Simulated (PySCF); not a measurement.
## Vertical ionisation from total energies

System: thioethanol (C$_{2}$H$_{6}$S), singlet, geometry from GFN2-xTB. Level: CAMB3LYP/STO-3G run with PySCF. Sums are taken with unrounded values, so a last digit can differ.

Total energies at one geometry, open shells unrestricted:

| state | E (Eh) |
|---|---|
| charge +0, multiplicity 1 | -472.57989 |
| charge +1, multiplicity 2 | -472.32586 |

The neutral's highest filled level lies at -4.75 eV.

Task: Work out the vertical ionisation energy and compare with the orbital energy.

Result: IP = E(+1) - E(0) = 0.25403 Eh × 27.2114 eV/Eh = 6.91 eV. The orbital estimate -ε(HOMO) = 4.75 eV lies 2.16 eV below this method's own energy difference; for the exact functional the two agree, and most approximate functionals put the level too high, including the range-separated CAM-B3LYP, whose exact exchange stays partial even at long range. All are values of this method in this basis, for the states on which the SCF converged; none is measured.
